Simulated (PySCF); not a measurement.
# AlCl2 (SMILES [Cl][Al][Cl]): U-r2SCAN/STO-3G

What is the vertical ionisation energy of AlCl2 at U-r2SCAN/STO-3G? The job is set up through a Python script.

Program for the calculation: PySCF 2.14.0.

7 further runs of the same task are left out: 7 set aside as unsound or not needed.

## 1. The structure to begin with

AlCl2 has 3 atoms, charge 0, and is taken as a doublet. As SMILES, `[Cl][Al][Cl]`. Geometry: relaxed at PBE0-D4/def2-TZVP.

Bond lengths: Cl1–Al2 2.102 Å, Al2–Cl3 2.102 Å. Angles: Cl1–Al2–Cl3 118.9°.

## 2. The energy at U-r2SCAN/STO-3G

job.py

```python
# [Cl][Al][Cl]
from pyscf import gto, dft

mol = gto.Mole()
mol.atom = [
    ('Cl', (1.374800, 0.868300, 0.838700)),
    ('Al', (-0.432100, 0.520700, -0.177200)),
    ('Cl', (-0.953600, -1.453800, -0.674700)),
]
mol.spin = 1
mol.basis = 'sto-3g'
mol.verbose = 3
mol.max_memory = 1860
mol.build()

mf = dft.UKS(mol)
mf.xc = 'r2scan'
mf.grids.level = 5
mf.conv_tol = 1e-10
mf.kernel()
if not mf.converged:
    mf = mf.newton().run(mf.mo_coeff, mf.mo_occ)

e_tot = mf.e_tot
print(f'total energy: {e_tot:.8f} hartree')
```

Run with:

```
$ OMP_NUM_THREADS=1 python job.py
```

Log:

```text
WARN: HOMO -0.163168299555177 >= LUMO -0.163168299555174

converged SCF energy = -1149.95223000161  <S^2> = 0.75276262  2S+1 = 2.0027607
total energy: -1149.95223000 hartree
```

It took 6 s on 1 thread of Arm Neoverse V2, shared host; peak memory 0.24 GiB.

## 3. The singlet cation at the same level

run.py

```python
from pyscf import gto, dft

mol = gto.Mole()
mol.atom = [
    ('Cl', (1.374800, 0.868300, 0.838700)),
    ('Al', (-0.432100, 0.520700, -0.177200)),
    ('Cl', (-0.953600, -1.453800, -0.674700)),
]
mol.max_memory = 1860
mol.verbose = 3
mol.basis = 'sto-3g'
mol.charge = 1
mol.build()

calc0 = dft.RKS(mol)
calc0.xc = 'r2scan'
calc0.grids.level = 5
calc0.conv_tol = 1e-10
calc0.kernel()
if not calc0.converged:
    calc0 = calc0.newton().run(calc0.mo_coeff, calc0.mo_occ)

energy = calc0.e_tot
print('E(%s) = %.9f' % ('R2SCAN', energy))
```

Run with:

```
$ OMP_NUM_THREADS=1 python run.py
```

Log:

```text
converged SCF energy = -1149.70159536247
E(R2SCAN) = -1149.701595362
```

Wall time 3.9 s (1 thread of Arm Neoverse V2, shared host); peak memory 0.22 GiB.

## 4. Outcome

Level: U-r2SCAN/STO-3G.

```
                                          quantity           value
                       doublet AlCl2: total energy  -1149.95223 Eh
                      doublet AlCl2: dipole moment          3.54 D
 doublet AlCl2: HOMO energy (highest over α and β)        -3.08 eV
  doublet AlCl2: LUMO energy (lowest over α and β)        -0.51 eV
                               doublet AlCl2: ⟨S²⟩           0.753
                      singlet cation: total energy  -1149.70160 Eh
                       singlet cation: HOMO energy       -12.67 eV
                       singlet cation: LUMO energy       -10.24 eV
                     singlet cation: HOMO–LUMO gap         2.43 eV
vertical ionisation energy (to the singlet cation)        6.820 eV
```

**Reading.** Removing an electron at fixed nuclei costs 6.82 eV (157 kcal/mol). Only the singlet of the ionised species was computed; a triplet could lie lower. In a minimal basis such a difference can be off by several eV, whatever the method. Mulliken charges (doublet AlCl2) run from -0.42 on Cl1 to +0.84 on Al2; they depend strongly on the basis.
